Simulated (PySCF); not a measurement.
Molecule: `F[C@H]1C=CC1`, C4H5F.

Molfile (atoms numbered from 1):
```
C4H5F
     RDKit          3D

 10 10  0  0  0  0  0  0  0  0999 V2000
   -1.8471    0.8010    0.5040 F   0  0  0  0  0  0  0  0  0  0  0  0
   -0.8514    0.3661   -0.3285 C   0  0  1  0  0  0  0  0  0  0  0  0
    0.5198    0.9497   -0.1195 C   0  0  0  0  0  0  0  0  0  0  0  0
    1.0764   -0.2545    0.0815 C   0  0  0  0  0  0  0  0  0  0  0  0
   -0.2295   -1.0120    0.0252 C   0  0  0  0  0  0  0  0  0  0  0  0
   -1.2249    0.4320   -1.3660 H   0  0  0  0  0  0  0  0  0  0  0  0
    0.9051    1.9699   -0.1817 H   0  0  0  0  0  0  0  0  0  0  0  0
    2.1102   -0.5912    0.1991 H   0  0  0  0  0  0  0  0  0  0  0  0
   -0.3263   -1.8124   -0.7272 H   0  0  0  0  0  0  0  0  0  0  0  0
   -0.5930   -1.3807    0.9967 H   0  0  0  0  0  0  0  0  0  0  0  0
  1  2  1  0
  2  3  1  0
  3  4  2  0
  4  5  1  0
  5  2  1  0
  2  6  1  6
  3  7  1  0
  4  8  1  0
  5  9  1  0
  5 10  1  0
M  END
```

Geometry PBE0-D3(BJ)/def2-SVP throughout; GIAO in PySCF 2.14.0 with density-fitted response routines, gas phase, one conformer, non-relativistic; equivalent atoms averaged; basis pcSseg-2.

For orientation, BP86 gives these shifts δ (against CFCl3, TMS at the same level): F1 -204.7, C4 149.2, C3 149.8, C5 45.2, H8 6.55, H7 6.46, H6 5.45, H9 2.90, H10 2.67 ppm.

A run gave: F1 -203.3, C4 149.6, C3 150.4, C5 45.2, H8 6.58, H7 6.48, H6 5.47, H9 2.91, H10 2.67 ppm (shifts δ (against CFCl3, TMS at the same level)).

Which functional was used in that run?
A. B97-2
B. B97-D
C. LDA
D. PBE

## Answers

D. C3 tells them apart best: PBE gives 150.4, B97-2 gives 148.1, B97-D gives 145.2, LDA gives 156.4 ppm.

Wall time of the runs with 10 atoms in the input: B97-2/pcSseg-2 NMR shielding, 21 s; LDA/pcSseg-2 NMR shielding, 28 s; B97-D/pcSseg-2 NMR shielding, 33 s; BP86/pcSseg-2 NMR shielding, 35 s; PBE/pcSseg-2 NMR shielding, 35 s. They ran on one thread (processor not recorded). Each time covers all that its run computed.
